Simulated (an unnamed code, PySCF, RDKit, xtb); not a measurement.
**Which structure has the formula N2H4?**

Task: start from the formula N2H4, draw up candidate structures, narrow them down in stages, and characterise the one that lies lowest at 200 K.

Plan: many cheap relaxations first (GFN2-xTB), then density-functional screening, relaxation at r2SCAN-D4/def2-SVP, vibrations and a final energy. The numbers are computed, not measured.

4 further runs of the same task are left out: 4 set aside as unsound or not needed.

## (1) Candidates

A program enumerates the bonding patterns with one Lewis structure each (two rings at most, one unusual centre or charged pair), with their diastereomers. O–O, O–halogen and N–halogen bonds and N–N–N chains are not drawn. That gives 2 candidates.

```
label       SMILES     spin
 c389  [NH-][NH3+]  singlet
 c649           NN  singlet
```

Candidates are built by distance geometry, with a force field where one applies, in up to four conformers (letters a to d).

## (2) First filter: tight binding

All 2 starts are relaxed the same way. One of them, c389a (enumerated, embedded by distance geometry and MMFF94), in full:

Input file start.xyz:

```xyz
6
c389a
N     -0.369427    -0.480535     0.017581
N      0.394038    -1.722481    -0.132539
H     -1.297128    -0.641660     0.375101
H     -0.078382    -2.393928    -0.719617
H      1.357944    -1.509246    -0.477514
H      0.533242    -2.164858     0.788164
```

Launch:

```console
$ xtb start.xyz --gfn 2 --opt
```

What it wrote, cut to the lines that bear on the results:

```text
* xtb version 6.7.1
[...]
          :  # basis functions                  12          :
[...]
          :  # electrons                        14          :
[...]
          :  Hamiltonian                  GFN2-xTB          :
[...]
          :  net charge                          0          :
          :  unpaired electrons                  0          :
[...]
   *** convergence criteria satisfied after 9 iterations ***
[...]
   *** GEOMETRY OPTIMIZATION CONVERGED AFTER 8 ITERATIONS ***
[...]
   *** convergence criteria satisfied after 3 iterations ***
[...]
         ::                     SUMMARY                     ::
         :::::::::::::::::::::::::::::::::::::::::::::::::::::
         :: total energy              -7.726167641497 Eh    ::
         :: gradient norm              0.000464532785 Eh/a0 ::
         :: HOMO-LUMO gap              4.931495467113 eV    ::
         ::.................................................::
         :: SCC energy                -7.789727148662 Eh    ::
         :: -> isotropic ES            0.058485927127 Eh    ::
         :: -> anisotropic ES          0.006919578453 Eh    ::
         :: -> anisotropic XC          0.016075977644 Eh    ::
         :: -> dispersion             -0.001242508350 Eh    ::
         :: repulsion energy           0.063559507165 Eh    ::
         :: add. restraining           0.000000000000 Eh    ::
         :: total charge               0.000000000000 e     ::
         :::::::::::::::::::::::::::::::::::::::::::::::::::::
[...]
         7        2.0000           -0.2552186              -6.9449 (HOMO)
         8                         -0.0739894              -2.0134 (LUMO)
[...]
     #   Z          covCN         q      C6AA      α(0)
     1   7          1.838    -0.599    37.706     9.100
     2   7          3.545     0.037    20.598     6.741
     3   1          0.859     0.046     2.381     2.417
     4   1          0.854     0.151     1.394     1.850
     5   1          0.859     0.212     1.045     1.601
     6   1          0.854     0.152     1.390     1.847
[...]
     #   Z sym  total        # sym  WBO       # sym  WBO       # sym  WBO
 ---------------------------------------------------------------------------
     1   7      2.147 --     2      1.013     3      0.983
     2   7      3.750 --     1      1.013     5      0.935     6      0.902
                             4      0.901
     3   1      0.998 --     1      0.983
     4   1      0.977 --     2      0.901
     5   1      0.955 --     2      0.935
     6   1      0.977 --     2      0.902
 ---------------------------------------------------------------------------
[...]
molecular dipole:
                 x           y           z       tot (Debye)
 q only:        0.926      -1.556      -0.129
   full:        0.860      -2.105      -0.025       5.779
molecular quadrupole (traceless):
[...]
          | TOTAL ENERGY               -7.726167641497 Eh   |
          | GRADIENT NORM               0.000464532785 Eh/α |
          | HOMO-LUMO GAP               4.931495467113 eV   |
           -------------------------------------------------
[...]
```

## (3) The minima found

2 of the 2 relaxations converged. 2 distinct structures remain:

```
label  start  SMILES after     spin  energy (kcal/mol)
c649a  drawn            NN  singlet                0.0
c389a  drawn   [NH-][NH3+]  singlet               57.3
```

## (4) Second filter: single points

A choice of the minima (the low ones first, few conformers of a pattern, up to a cap) and the lowest that fell apart get a single point at r2SCAN-D4/def2-SVP on the tight-binding geometry, and one at HF/STO-3G for comparison. The lowest singlets are also tried as triplets at the same geometry (label ending in t). The first, c649a:

Input file input.yaml:

```yaml
crystal:
  periodic: [false, false, false]
  atoms:
    - symbol: "N"
      position_ang: [0.046865, -0.960884, -0.550002]
    - symbol: N
      position_ang: [0.252762, -2.224530, 0.077090]
    - symbol: H
      position_ang: [0.122949, -0.175933, 0.099596]
    - symbol: H
      position_ang: [-0.889967, -0.959394, -0.943382]
    - symbol: H
      position_ang: [-0.163128, -2.280552, 1.008795]
    - symbol: H
      position_ang: [1.254725, -2.366256, 0.165977]
basis:
  gaussian:
    orbitals: def2-SVP
total_charge: 0
hamiltonian:
  xc: r2scan
  dispersion: d4
scf:
  lower_state_search: off
```

Launch:

```console
$ dft run input.yaml --threads 1 --pin off --max-ram 2610MiB --events-out events.jsonl --progress --plain --runs-dir runs
```

What it wrote:

```text
Warning: RAYON_NUM_THREADS=1 ignored (pool sized by the plan → 1); use --threads N
Functional definition: r2SCAN
  name "r2SCAN"
  parameter k0 = 0.174
  parameter k1 = 0.065
  parameter a1 = 4.9479
  exchange = r2scan_x(k0 = k0, k1 = k1, a1 = a1)
  correlation = r2scan_c
these checks for a lower state are left out or cut short: stability, starts, cluster_reference, orbital_swaps, neighbouring_geometries, increment
576 factors; their error is unknown
mean field evaluation 1: about -3034.3585 eV, gradient 5.1e1 eV
mean field evaluation 2: about -3029.4534 eV, gradient 6.9e1 eV
mean field evaluation 4: about -3039.7807 eV, gradient 5.1e-1 eV
mean field evaluation 8: about -3039.7472 eV, gradient 9.7e-3 eV
mean field -3039.74722828 eV, -111.7086502245 hartree, gradient 9.6e-6 eV, S^2 0.000000; 0 other end points of the search recorded, 0 dependent functions left out
reference -3039.74723505 eV, -111.7086504734 hartree; 9, 9 occupied and 39, 39 virtual orbitals, 576 factors
Total energy: -3039.75700386 eV, -111.7090094704 hartree
Checks for a lower state left out: stability, starts, cluster_reference, orbital_swaps, neighbouring_geometries, increment
```

Wall time 1.2 s (1 thread of Arm Neoverse V2, shared host).

Relative energies in kcal/mol, each column from its lowest structure that stays in one piece:

```
 label       SMILES     spin  GFN2-xTB  HF/STO-3G  r2SCAN-D4/def2-SVP
 c649a           NN  singlet       0.0        0.0                 0.0
 c389a  [NH-][NH3+]  singlet      57.3       81.8                50.0
c389at  [NH-][NH3+]  triplet         –          –               120.2
c649at           NN  triplet         –          –               146.0
```

## (5) Refinement at r2SCAN-D4/def2-SVP

3 candidates are relaxed at r2SCAN-D4/def2-SVP (chosen among the lowest in one piece, with other spins of them). The first, c649a:

Edit input.yaml of step 4 so:

```diff
@@ -5,3 +5,3 @@
       position_ang: [0.046865, -0.960884, -0.550002]
-    - symbol: N
+    - symbol: "N"
       position_ang: [0.252762, -2.224530, 0.077090]
@@ -18,3 +18,2 @@
     orbitals: def2-SVP
-total_charge: 0
 hamiltonian:
@@ -24 +23,3 @@
   lower_state_search: off
+relax:
+  f_tol: 0.003
```

Launch:

```console
$ dft run input.yaml --threads 1 --pin off --max-ram 2610MiB --events-out events.jsonl --progress --plain --runs-dir runs
```

What it wrote, cut to the lines that bear on the results:

```text
Warning: RAYON_NUM_THREADS=1 ignored (pool sized by the plan → 1); use --threads N
[...]
[... 2 set-up lines as earlier in the session ...]
[...]
576 factors; their error is unknown
[...]
mean field -3039.74722658 eV, -111.7086501620 hartree, gradient 3.9e-6 eV, S^2 0.000000; 0 other end points of the search recorded, 0 dependent functions left out
[...]
reference -3039.74723335 eV, -111.7086504109 hartree; 9, 9 occupied and 39, 39 virtual orbitals, 576 factors
relax step   1: F+E_penalty+E_count = -3039.75699538 eV  Δ(F+E_penalty+E_count) = +0.000e0 eV  max|allowed force component| = 4.037e-1 eV/Å  Δτ_max = 0.0000 Å  (14 SCF iters, accepted)
[...]
relax step   6: F+E_penalty+E_count = -3039.76888504 eV  Δ(F+E_penalty+E_count) = -4.043e-5 eV  max|allowed force component| = 5.260e-3 eV/Å  Δτ_max = 0.0024 Å  (18 SCF iters, accepted)
[...]
relax step   7: F+E_penalty+E_count = -3039.76888721 eV  Δ(F+E_penalty+E_count) = -2.179e-6 eV  max|allowed force component| = 6.480e-4 eV/Å  Δτ_max = 0.0003 Å  (18 SCF iters, accepted)
Total energy: -3039.76889400 eV, -111.7094464250 hartree
Atom 0 at     0.059465    -0.958523    -0.540545 Å, force    -0.000119     0.000070     0.000648 eV/Å
Atom 1 at     0.237371    -2.221242     0.079942 Å, force    -0.000121     0.000446     0.000476 eV/Å
Atom 2 at     0.064323    -0.184956     0.130547 Å, force     0.000146    -0.000453    -0.000256 eV/Å
Atom 3 at    -0.857258    -0.953514    -0.986147 Å, force     0.000115    -0.000200    -0.000092 eV/Å
Atom 4 at    -0.117873    -2.242535     1.040224 Å, force     0.000023     0.000091    -0.000536 eV/Å
Atom 5 at     1.238178    -2.406778     0.134053 Å, force    -0.000043     0.000046    -0.000241 eV/Å
Dipole moment:    -0.083346     0.178943     0.388055 e Å
Checks for a lower state left out: stability, starts, cluster_reference, orbital_swaps, neighbouring_geometries, increment
```

Wall time 5.7 s (1 thread of Arm Neoverse V2, shared host).

Energy change by step (eV): 0.0000, -0.0091, -0.0091, -0.0113, -0.0118, -0.0119, -0.0119.

After the run. Bond lengths: N1–N2 1.418 Å, N1–H3 1.024 Å, N1–H4 1.019 Å, N2–H5 1.024 Å, N2–H6 1.019 Å. Angles: N1–N2–H5 112.7°, N1–N2–H6 108.0°, N2–N1–H3 112.7°, N2–N1–H4 108.0°, H5–N2–H6 106.7°, H3–N1–H4 106.7°.

## (6) The relaxed candidates

```
 label     spin  r2SCAN-D4/def2-SVP (kcal/mol)  r2SCAN-D4/def2-SVP, relaxed (kcal/mol)   time                    note
 c649a  singlet                            0.0                                     0.0  5.7 s                        
 c389a  singlet                           50.0                                    49.0  6.3 s                        
c389at  triplet                          120.2                                    80.6   44 s  fell apart ([H].[NH]N)
```

c649a: Bond lengths: N1–N2 1.418 Å, N1–H3 1.024 Å, N1–H4 1.019 Å, N2–H5 1.024 Å, N2–H6 1.019 Å. Angles: N1–N2–H5 112.7°, N1–N2–H6 108.0°, N2–N1–H3 112.7°, N2–N1–H4 108.0°, H5–N2–H6 106.7°, H3–N1–H4 106.7°.

c389a: Bond lengths: N1–N2 1.410 Å, N1–H3 1.031 Å, N2–H4 1.058 Å, N2–H5 1.027 Å, N2–H6 1.058 Å. Angles: N1–N2–H4 119.5°, N1–N2–H5 106.7°, N1–N2–H6 119.5°, N2–N1–H3 102.2°, H4–N2–H5 103.4°, H4–N2–H6 102.3°, H5–N2–H6 103.4°.

c389at: Bond lengths: N1–N2 1.348 Å, N1–H3 1.030 Å, N2–H5 1.017 Å, N2–H6 1.022 Å. Angles: N1–N2–H5 113.9°, N1–N2–H6 121.2°, N2–N1–H3 105.0°, H5–N2–H6 113.8°.

## (7) Harmonic analysis of the finalists

The lowest few in one piece go on as finalists (c389at drops out). Harmonic vibrations at r2SCAN-D4/def2-SVP test each finalist and give the zero-point energy and the thermal terms. The first, c649a:

Input file input.yaml:

```yaml
crystal:
  periodic: [false, false, false]
  atoms:
    - {symbol: "N", position_ang: [0.059465, -0.958523, -0.540545]}
    - {symbol: N, position_ang: [0.237371, -2.221242, 0.079942]}
    - {symbol: H, position_ang: [0.064323, -0.184956, 0.130547]}
    - {symbol: H, position_ang: [-0.857258, -0.953514, -0.986147]}
    - {symbol: H, position_ang: [-0.117873, -2.242535, 1.040224]}
    - {symbol: H, position_ang: [1.238178, -2.406778, 0.134053]}
basis:
  gaussian:
    orbitals: def2-SVP
phonons: {}
hamiltonian:
  xc: r2scan
  dispersion: d4
scf:
  lower_state_search: off
```

Launch:

```console
$ dft run input.yaml --threads 1 --pin off --max-ram 2610MiB --events-out events.jsonl --progress --plain --runs-dir runs
```

What it wrote, cut to the lines that bear on the results:

```text
Warning: RAYON_NUM_THREADS=1 ignored (pool sized by the plan → 1); use --threads N
[... 2 set-up lines as earlier in the session ...]
[...]
576 factors; their error is unknown
[...]
mean field -3039.75910981 eV, -111.7090868627 hartree, gradient 2.5e-6 eV, S^2 0.000000; 0 other end points of the search recorded, 0 dependent functions left out
[...]
reference -3039.75911659 eV, -111.7090871121 hartree; 9, 9 occupied and 39, 39 virtual orbitals, 576 factors
[...]
576 factors; their error is unknown
mean field -3039.75896869 eV, -111.7090816766 hartree, gradient 2.1e-6 eV, S^2 0.000000; 0 other end points of the search recorded, 0 dependent functions left out
[...]
reference -3039.75897547 eV, -111.7090819259 hartree; 9, 9 occupied and 39, 39 virtual orbitals, 576 factors
[...]
576 factors; their error is unknown
[...]
reference -3039.75908254 eV, -111.7090858607 hartree; 9, 9 occupied and 39, 39 virtual orbitals, 576 factors
Total energy: -3039.76889349 eV, -111.7094464065 hartree
Atom 0 at     0.059465    -0.958523    -0.540545 Å, force    -0.000109     0.000118     0.000653 eV/Å
Atom 1 at     0.237371    -2.221242     0.079942 Å, force    -0.000140     0.000417     0.000508 eV/Å
Atom 2 at     0.064323    -0.184956     0.130547 Å, force     0.000151    -0.000468    -0.000268 eV/Å
Atom 3 at    -0.857258    -0.953514    -0.986147 Å, force     0.000093    -0.000200    -0.000102 eV/Å
Atom 4 at    -0.117873    -2.242535     1.040224 Å, force     0.000025     0.000090    -0.000552 eV/Å
Atom 5 at     1.238178    -2.406778     0.134053 Å, force    -0.000019     0.000043    -0.000238 eV/Å
Dipole moment:    -0.083346     0.178943     0.388054 e Å
Vibrations: 458.65 780.47 967.59 1141.37 1303.90 1336.50 1666.82 1681.60 3424.55 3435.49 3549.49 3555.92 cm⁻¹, zero-point energy 1.444562 eV
Checks for a lower state left out: stability, starts, cluster_reference, orbital_swaps, neighbouring_geometries, increment
```

Run time: 15 s. Hardware: 1 thread of Arm Neoverse V2, shared host.

## (8) Zero-point energy and free-energy terms

At 200 K and 1 atm, ideal gas, rigid rotor and harmonic oscillator:

```
label       SMILES     spin  point group  lowest mode (cm⁻¹)  zero-point (kcal/mol)  G − E (kcal/mol)
c649a           NN  singlet           C2                 459                   33.3              24.5
c389a  [NH-][NH3+]  singlet           Cs                 485                   31.8              23.0
```

Chiral structures get −RT ln 2 for their mirror image.

## (9) Last filter: a higher level

Single points at CCSD(T)/def2-TZVPP on the refined geometries decide the order.

c649a, CCSD(T)/def2-TZVPP:

Input file input.yaml:

```yaml
crystal:
  periodic: [false, false, false]
  atoms:
    - {symbol: "N", position_ang: [0.059465, -0.958523, -0.540545]}
    - {symbol: "N", position_ang: [0.237371, -2.221242, 0.079942]}
    - {symbol: H, position_ang: [0.064323, -0.184956, 0.130547]}
    - {symbol: H, position_ang: [-0.857258, -0.953514, -0.986147]}
    - {symbol: H, position_ang: [-0.117873, -2.242535, 1.040224]}
    - {symbol: H, position_ang: [1.238178, -2.406778, 0.134053]}
basis:
  gaussian:
    orbitals: def2-TZVPP
correlation:
  method: ccsd_t
  frozen_orbitals: {"N": 1, H: 0}
```

Launch:

```console
$ dft run input.yaml --threads 1 --pin off --max-ram 2610MiB --events-out events.jsonl --progress --plain --runs-dir runs
```

What it wrote, cut to the lines that bear on the results:

```text
Warning: RAYON_NUM_THREADS=1 ignored (pool sized by the plan → 1); use --threads N
Functional definition: HF
  name "HF"
[...]
694 factors; integrals over basis functions are off by at most 1.0e-3 eV
[...]
mean field -3026.68741011 eV, -111.2287107591 hartree, gradient 2.2e-6 eV, S^2 0.000000; 0 other end points of the search recorded, 0 dependent functions left out
2 core orbitals not correlated: weight in the atoms' cores, before any rotation towards them, 1.000 or more for the frozen orbitals, at most 0.000 for the correlated occupied ones
reference -3026.68741011 eV, -111.2287107591 hartree; 7, 7 occupied and 109, 109 virtual orbitals, 694 factors
second order -11.95510754 eV of doubles, -0.00000000 eV of singles
cycle   1  -12.14673797 eV  change   -1.9e-1 eV  update   5.7e-2
[...]
cycle   9  -12.45208877 eV  change    7.1e-6 eV  update   6.3e-6
perturbative correction -0.44435293 eV, -0.0163296689 hartree
Total energy: -3039.58385180 eV, -111.7026462499 hartree
```

It took 3.6 s on 1 thread of Arm Neoverse V2, shared host; peak memory 0.4 GiB.

## (10) c389a at CCSD(T)/def2-TZVPP

Input file input.yaml:

```yaml
crystal:
  periodic: [false, false, false]
  atoms:
    - {symbol: N, position_ang: [-0.321737, -0.427969, -0.018217]}
    - {symbol: "N", position_ang: [0.337067, -1.671930, -0.092270]}
    - {symbol: H, position_ang: [-1.241132, -0.690234, 0.368510]}
    - {symbol: H, position_ang: [-0.043384, -2.425576, -0.730225]}
    - {symbol: H, position_ang: [1.272119, -1.488049, -0.473853]}
    - {symbol: H, position_ang: [0.537354, -2.208949, 0.797230]}
basis:
  gaussian:
    orbitals: def2-TZVPP
correlation:
  method: ccsd_t
  frozen_orbitals: {"N": 1, H: 0}
```

Launch:

```console
$ dft run input.yaml --threads 1 --pin off --max-ram 2610MiB --events-out events.jsonl --progress --plain --runs-dir runs
```

What it wrote, cut to the lines that bear on the results:

```text
Warning: RAYON_NUM_THREADS=1 ignored (pool sized by the plan → 1); use --threads N
[... 2 set-up lines as earlier in the session ...]
[...]
696 factors; integrals over basis functions are off by at most 9.5e-4 eV
[...]
mean field -3024.48556666 eV, -111.1477945048 hartree, gradient 7.4e-6 eV, S^2 0.000000; 0 other end points of the search recorded, 0 dependent functions left out
2 core orbitals not correlated: weight in the atoms' cores, before any rotation towards them, 1.000 or more for the frozen orbitals, at most 0.000 for the correlated occupied ones
reference -3024.48556666 eV, -111.1477945048 hartree; 7, 7 occupied and 109, 109 virtual orbitals, 696 factors
second order -12.07539613 eV of doubles, -0.00000000 eV of singles
cycle   1  -12.21391500 eV  change   -1.4e-1 eV  update   6.6e-2
[...]
cycle  10  -12.55297491 eV  change    9.0e-6 eV  update   1.1e-5
perturbative correction -0.47473639 eV, -0.0174462407 hartree
Total energy: -3037.51327796 eV, -111.6265540647 hartree
```

Run time: 7.2 s. Hardware: 1 thread of Arm Neoverse V2, shared host; peak memory 0.51 GiB.

## (11) Free energies and the winner

Energies in kcal/mol from c649a; G adds the thermal terms to the CCSD(T)/def2-TZVPP energy. The columns left of the relaxed level are at the tight-binding geometries.

```
label       SMILES     spin  GFN2-xTB  HF/STO-3G  r2SCAN-D4/def2-SVP  r2SCAN-D4/def2-SVP, relaxed  HF/def2-TZVPP  MP2/def2-TZVPP  CCSD(T)/def2-TZVPP     G  share at equilibrium     T1
c649a           NN  singlet       0.0        0.0                 0.0                          0.0            0.0             0.0                 0.0   0.0               100.0 %  0.008
c389a  [NH-][NH3+]  singlet      57.3       81.8                50.0                         49.0           50.8            48.0                47.7  46.3               < 0.1 %  0.011
```

Lowest found: c649a, `NN`, a singlet of point group C2. Bond lengths: N1–N2 1.418 Å, N1–H3 1.024 Å, N1–H4 1.019 Å, N2–H5 1.024 Å, N2–H6 1.019 Å. Angles: N1–N2–H5 112.7°, N1–N2–H6 108.0°, N2–N1–H3 112.7°, N2–N1–H4 108.0°, H5–N2–H6 106.7°, H3–N1–H4 106.7°.

```xyz
6

N     0.0595   -0.9585   -0.5405
N     0.2374   -2.2212    0.0799
H     0.0643   -0.1850    0.1305
H    -0.8573   -0.9535   -0.9861
H    -0.1179   -2.2425    1.0402
H     1.2382   -2.4068    0.1341
```

## (12) Density, orbitals and dipole (PBE0/def2-TZVPD)

Input file input.yaml:

```yaml
crystal:
  periodic: [false, false, false]
  atoms:
    - {symbol: "N", position_ang: [0.059465, -0.958523, -0.540545]}
    - {symbol: N, position_ang: [0.237371, -2.221242, 0.079942]}
    - {symbol: H, position_ang: [0.064323, -0.184956, 0.130547]}
    - {symbol: H, position_ang: [-0.857258, -0.953514, -0.986147]}
    - {symbol: H, position_ang: [-0.117873, -2.242535, 1.040224]}
    - {symbol: H, position_ang: [1.238178, -2.406778, 0.134053]}
basis:
  gaussian: {orbitals: def2-TZVPD}
output: {forces: true, orbitals: {seedname: orbitals}}
hamiltonian: {xc: {name: PBE0}}
```

Launch:

```console
$ dft run input.yaml --threads 1 --pin off --max-ram 2610MiB --events-out events.jsonl --progress --plain --runs-dir runs
```

What it wrote, cut to the lines that bear on the results:

```text
Warning: RAYON_NUM_THREADS=1 ignored (pool sized by the plan → 1); use --threads N
Functional definition: PBE0
  name "PBE0"
[...]
562 factors; their error is unknown
[...]
mean field -3041.88060212 eV, -111.7870502671 hartree, gradient 1.4e-5 eV, S^2 0.000000; 0 other end points of the search recorded, 0 dependent functions left out
[...]
reference -3041.88062635 eV, -111.7870511575 hartree; 9, 9 occupied and 101, 101 virtual orbitals, 562 factors
Total energy: -3041.88062635 eV, -111.7870511575 hartree
Atom 0 at     0.059465    -0.958523    -0.540545 Å, force    -0.358430     0.309970     0.130211 eV/Å
Atom 1 at     0.237371    -2.221242     0.079942 Å, force     0.238946    -0.053442     0.426095 eV/Å
Atom 2 at     0.064323    -0.184956     0.130547 Å, force     0.059903    -0.290716    -0.204159 eV/Å
Atom 3 at    -0.857258    -0.953514    -0.986147 Å, force     0.305243    -0.060992     0.094637 eV/Å
Atom 4 at    -0.117873    -2.242535     1.040224 Å, force     0.059905     0.033490    -0.353659 eV/Å
Atom 5 at     1.238178    -2.406778     0.134053 Å, force    -0.305567     0.061689    -0.093125 eV/Å
Dipole moment:    -0.077893     0.167236     0.362666 e Å
```

It took 1.4 s on 1 thread of Arm Neoverse V2, shared host.

(Continued in part 2 of 2.)
